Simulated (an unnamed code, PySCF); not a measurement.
Molecule: CH5OSi (charge 0, doublet). It need not be the lowest isomer of its formula. SMILES: O([SiH2])C
Structure (B3LYP-D3(BJ)/def2-TZVP (unnamed code) minimum search):
```
O
C 1 1.4190
H 2 1.0897 1 107.95
H 2 1.0933 3 108.81 1 -120.37
H 2 1.0945 3 108.84 4 -118.54
Si 1 1.6497 2 124.95 3 164.89
H 6 1.4858 1 105.77 2 -165.82
H 6 1.4963 7 110.89 1 -118.84
```
Charge 0, spin multiplicity 2.


Quantity: enthalpy of formation at 298 K (from the atomisation energy, B3LYP-D3(BJ)/def2-TZVP harmonic zero-point and thermal terms from PySCF, and the atoms' enthalpies of formation in the G2/97 table, which holds older values for B and Si; no spin-orbit terms, and no core term in the frozen-core levels), in eV. Valence correlation only, unless marked. Open shells are spin-unrestricted. Spin-orbit coupling is left out. No relativistic terms. The coupled-cluster limit lacks core correlation, which all-electron functionals hold. CBS(X,Y): correlation extrapolated as X^-3; Hartree-Fock from the larger set (for Q and 5 zeta extrapolated as (X+1)exp(-9√X)). [CCSD(T)-MP2]/basis is that difference in the basis named.

```
level                                                                 program  enthalpy of formation at 298 K (eV)  minus last row
-------------------------------------------------------------  --------------  -----------------------------------  --------------
PBE-D4/def2-TZVPD                                             unnamed + dftd4                                -1.17           -0.29
revPBE-D4/def2-TZVPD                                          unnamed + dftd4                                -0.57            0.31
revPBE/def2-TZVPD                                                     unnamed                                -0.16            0.72
PBE0/STO-3G                                                           unnamed                                -5.90           -5.02
PBE0-D4/def2-TZVP                                             unnamed + dftd4                                -0.71            0.17
M06-2X/def2-TZVPD                                                       PySCF                                -0.95           -0.07
RPA@PBE/cc-pV(Q+d)Z                                                   unnamed                                 0.53            1.41
MP2/6-31G                                                             unnamed                                 4.76            5.64
MP2/cc-pV(D+d)Z                                                       unnamed                                 1.30            2.18
SCS-MP2/6-31G                                                         unnamed                                 4.68            5.56
SCS-MP2/6-31G*                                                        unnamed                                 2.05            2.93
CCSD/STO-3G                                                           unnamed                                -1.00           -0.12
CCSD/6-31G*                                                           unnamed                                 2.35            3.23
RI-MP2/CBS(cc-pV(T+d)Z,cc-pV(Q+d)Z)+[CCSD(T)-MP2]/cc-pV(T+d)Z         unnamed                                -0.91           -0.03
CCSD(T)/CBS(cc-pV(Q+d)Z,cc-pV(5+d)Z)                                  unnamed                                -0.88            0.00
```
